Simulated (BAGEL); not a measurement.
**One shape, several levels: doublet [C2H2]+**

We compute a comparison of 6 runs (UHF/STO-3G, UHF/3-21G, ROHF/6-31G*, ROHF/def2-TZVPPD, CASPT2(9,10)/6-31G*, FCI/STO-3G) of doublet [C2H2]+. 

The calculation is run with BAGEL 1.2.2.

2 further runs of the same task are left out: 2 set aside as unsound or not needed.

### Step 1. The structure to begin with

The species is [C2H2]+ (4 atoms), meant as a doublet with charge +1. SMILES of the parent species: `C#C`. The coordinates come from a PBE0-D4/def2-TZVP relaxation. That shape belongs to the parent species and isn't relaxed for this state.

Bond lengths: C1–C2 1.197 Å, C1–H3 1.065 Å, C2–H4 1.065 Å. Angles: C1–C2–H4 180.0°, C2–C1–H3 180.0°.

### Step 2. A single-point energy at UHF/STO-3G (density fitting with qzvpp-jkfit) (run 1)

File hf.json:

```json
{ "bagel": [

{
  "title": "molecule",
  "basis": "sto-3g",
  "df_basis": "qzvpp-jkfit",
  "angstrom": "true",
  "geometry": [
    { "atom": "C", "xyz": [       0.155500,      -0.542100,       0.200400 ] },
    { "atom": "C", "xyz": [      -0.155500,       0.542100,      -0.200400 ] },
    { "atom": "H", "xyz": [       0.432200,      -1.506500,       0.556900 ] },
    { "atom": "H", "xyz": [      -0.432200,       1.506500,      -0.556900 ] }
  ]
},

{
  "title": "uhf",
  "charge": 1,
  "nopen": 1
},

{
  "title": "print",
  "file": "orbitals.molden",
  "orbitals": "true"
}

]}
```

On the command line:

```bash
$ BAGEL_NUM_THREADS=1 BAGEL hf.json > hf.out
```

Log:

```text
* using 1 threads per process

  ===============================================================
  ===============================================================

  *** Geometry ***

  { "atom" : "C", "xyz" : [      0.293852,     -1.024421,      0.378701 ] },
  { "atom" : "C", "xyz" : [     -0.293852,      1.024421,     -0.378701 ] },
  { "atom" : "H", "xyz" : [      0.816740,     -2.846872,      1.052388 ] },
  { "atom" : "H", "xyz" : [     -0.816740,      2.846872,     -1.052388 ] },

  Number of auxiliary basis functions:      186

  Since a DF basis is specified, we compute 2- and 3-index integrals:
    o Being stored without compression. Storage requirement is 0.000 GB

  Number of basis functions:       12
  Number of electrons      :       14

    * METHOD: MOLECULE                             0.02

  *** Open-shell HF ***

  === Nuclear Repulsion ===
    24.8454048114

      * DIIS with orbital gradients will be used.

  === UHF iteration (sto-3g) ===
      0        -75.50069128          0.03962991           0.00
      1        -75.52639852          0.00716780           0.00
      2        -75.52751234          0.00168128           0.00
      3        -75.52763119          0.00006460           0.00
      4        -75.52764333          0.00000439           0.00
      5        -75.52764710          0.00000161           0.00
      6        -75.52764783          0.00000013           0.00
      7        -75.52764784          0.00000001           0.00
    * SCF iteration converged.

    * S^2 (UHF) is 0.7528

    * Permanent dipole moment:
           (    0.000000,    -0.000000,     0.000000) a.u.

    * METHOD: UHF                                  0.03

    * METHOD: PRINT                                0.00

  ===============================================================
```

Wall time 0.2 s (1 thread of Arm Neoverse V2, shared host).

### Step 3. The energy at UHF/3-21G (density fitting with qzvpp-jkfit) (run 2)

File hf.json:

```json
{ "bagel" : [

{
  "title" : "molecule",
  "basis" : "3-21g",
  "df_basis" : "qzvpp-jkfit",
  "angstrom" : true,
  "geometry" : [
    { "atom" : "C", "xyz" : [    0.155500,   -0.542100,    0.200400 ] },
    { "atom" : "C", "xyz" : [   -0.155500,    0.542100,   -0.200400 ] },
    { "atom" : "H", "xyz" : [    0.432200,   -1.506500,    0.556900 ] },
    { "atom" : "H", "xyz" : [   -0.432200,    1.506500,   -0.556900 ] }
  ]
},
{
  "title" : "uhf",
  "charge" : 1,
  "nopen" : 1
},
{
  "title" : "print",
  "file" : "orbitals.molden",
  "orbitals" : true
}

]}
```

On the command line:

```bash
$ BAGEL_NUM_THREADS=1 BAGEL hf.json > hf.out
```

Log:

```text
* using 1 threads per process

  ===============================================================
  ===============================================================

  *** Geometry ***

  { "atom" : "C", "xyz" : [      0.293852,     -1.024421,      0.378701 ] },
  { "atom" : "C", "xyz" : [     -0.293852,      1.024421,     -0.378701 ] },
  { "atom" : "H", "xyz" : [      0.816740,     -2.846872,      1.052388 ] },
  { "atom" : "H", "xyz" : [     -0.816740,      2.846872,     -1.052388 ] },

  Number of auxiliary basis functions:      186

  Since a DF basis is specified, we compute 2- and 3-index integrals:
    o Being stored without compression. Storage requirement is 0.001 GB

  Number of basis functions:       22
  Number of electrons      :       14

    * METHOD: MOLECULE                             0.02

  *** Open-shell HF ***

  === Nuclear Repulsion ===
    24.8454048114

      * DIIS with orbital gradients will be used.

  === UHF iteration (3-21g) ===
      0        -75.98516160          0.04891233           0.00
      1        -76.02062650          0.01106840           0.00
      2        -76.02248563          0.00269459           0.00
      3        -76.02265147          0.00040426           0.00
      4        -76.02266837          0.00005083           0.00
      5        -76.02267337          0.00000685           0.00
      6        -76.02267468          0.00000361           0.00
      7        -76.02267504          0.00000143           0.00
      8        -76.02267508          0.00000005           0.00
      9        -76.02267508          0.00000001           0.00
     10        -76.02267508          0.00000000           0.00
    * SCF iteration converged.

    * S^2 (UHF) is 0.7529

    * Permanent dipole moment:
           (   -0.000000,    -0.000000,     0.000000) a.u.

    * METHOD: UHF                                  0.04

    * METHOD: PRINT                                0.00

  ===============================================================
```

Run time: 0.22 s. Hardware: 1 thread of Arm Neoverse V2, shared host.

Runs 3 to 5 aren't shown in full; the table further down has their settings and results.

### Step 4. A single-point energy at FCI/STO-3G (density fitting with qzvpp-jkfit) (run 6)

File fci.json:

```json
{ "bagel" : [

{
  "title" : "molecule",
  "basis" : "sto-3g",
  "df_basis" : "qzvpp-jkfit",
  "angstrom" : "true",
  "geometry" : [
    { "atom" : "C", "xyz" : [       0.155500,      -0.542100,       0.200400 ] },
    { "atom" : "C", "xyz" : [      -0.155500,       0.542100,      -0.200400 ] },
    { "atom" : "H", "xyz" : [       0.432200,      -1.506500,       0.556900 ] },
    { "atom" : "H", "xyz" : [      -0.432200,       1.506500,      -0.556900 ] }
  ]
},

{
  "title" : "hf",
  "charge" : 2
},

{
  "title" : "fci",
  "nstate" : 1,
  "charge" : 1,
  "ncore" : 2,
  "nspin" : 1
}

]}
```

On the command line:

```bash
$ BAGEL_NUM_THREADS=1 BAGEL fci.json > fci.out
```

Log:

```text
* using 1 threads per process

  ===============================================================
  ===============================================================

  *** Geometry ***

  { "atom" : "C", "xyz" : [      0.293852,     -1.024421,      0.378701 ] },
  { "atom" : "C", "xyz" : [     -0.293852,      1.024421,     -0.378701 ] },
  { "atom" : "H", "xyz" : [      0.816740,     -2.846872,      1.052388 ] },
  { "atom" : "H", "xyz" : [     -0.816740,      2.846872,     -1.052388 ] },

  Number of auxiliary basis functions:      186

  Since a DF basis is specified, we compute 2- and 3-index integrals:
    o Being stored without compression. Storage requirement is 0.000 GB

  Number of basis functions:       12
  Number of electrons      :       14

[... 17 lines left out ...]
    * SCF iteration converged.
[... 1 line left out ...]
    * Permanent dipole moment:
[... 8 lines left out ...]
  Performs exactly the same way as Knowles & Handy 1984 CPL

  o alpha-beta strings
      length:           462
  o size of the space
      determinant space:  52920
      spin-adapted space: 27720

  o single displacement lists (alpha)
      length:          7560
  o single displacement lists (beta)
      length:          5880

     guess   0:   closed 1111......           open ....1.....

  === FCI iteration ===

      0  0       -75.50528284     2.18e-03      0.05
      1  0       -75.63529644     9.00e-04      0.04
      2  0       -75.65311744     2.79e-04      0.05
[... 13 lines of this table left out ...]
     16  0 *     -75.65462576     5.92e-11      0.05

     * ci vector, state   0, <S^2> = 0.7500
       2222a.....     0.9479678385
       222.a2....     0.1498179379
       222a.ba...    -0.1015304222
       22a2a...b.    -0.0890607290
       2a22a..b..    -0.0787826955
       22b2a...a.     0.0691311418
       222b.aa...    -0.0680975422

    * METHOD: FCI                                  0.81

  ===============================================================
```

Wall time 1 s (1 thread of Arm Neoverse V2, shared host).

### Step 5. The series

| run | level | iteration cap | active rule | energy (Eh) | ⟨S²⟩ | wall time |
| --- | --- | --- | --- | --- | --- | --- |
| 1 | UHF/STO-3G (density fitting with qzvpp-jkfit) | – | – | -75.527648 | 0.753 | 0.2 s |
| 2 | UHF/3-21G (density fitting with qzvpp-jkfit) | – | – | -76.022675 | 0.753 | 0.22 s |
| 3 | ROHF/6-31G* (density fitting with qzvpp-jkfit, spherical functions) | – | – | -76.458046 | 0.750 | 0.22 s |
| 4 | ROHF/def2-TZVPPD (density fitting with qzvpp-jkfit) | – | – | -76.489131 | 0.750 | 0.5 s |
| 5 | CASPT2(9,10)/6-31G* (density fitting with qzvpp-jkfit, spherical functions) | 200 | valence | -76.674394 | – | 40 s |
| 6 | FCI/STO-3G (density fitting with qzvpp-jkfit) | – | – | -75.654626 | – | 1 s |

### Step 6. Results

| quantity | value |
| --- | --- |
| run 6: total energy | -75.65463 Eh |

What this shows: Against full CI in this basis: UHF +127.0 mEh. In runs 1, 6 the basis is minimal, so the values are rough. All runs together took 42 s, the longest 40 s.
